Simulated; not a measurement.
**Rutile PbO2**

Level of theory: LDA+SOC (plane waves, PAW).

Settings: plane-wave cutoff 520 eV, 12×12×16 k mesh (along the axes of the cell as run), Fermi–Dirac smearing 0.05 eV, PAW data made under PBE.

Cell (measured lattice):

```yaml
crystal:
  lattice:
    - [4.95780, 0.00000, 0.00000]
    - [0.00000, 4.95780, 0.00000]
    - [0.00000, 0.00000, 3.38780]
  atoms:
    - { symbol: Pb, position: [0.00000, 0.00000, 0.00000] }
    - { symbol: Pb, position: [0.50000, 0.50000, 0.50000] }
    - { symbol: O, position: [0.30710, 0.30710, 0.00000] }
    - { symbol: O, position: [0.80710, 0.19290, 0.50000] }
    - { symbol: O, position: [0.19290, 0.80710, 0.50000] }
    - { symbol: O, position: [0.69290, 0.69290, 0.00000] }
```

direct gap at Γ: 0.59 eV (not the band gap: away from Γ, the gap on this k mesh falls to about 0.015 eV, so PbO2 is nearly or fully gapless at this level)

Note: cell and atoms aren't relaxed at this level (largest force component 0.04 eV/Å, pressure -1.4 GPa).

Static lattice: no zero-point or thermal effects.
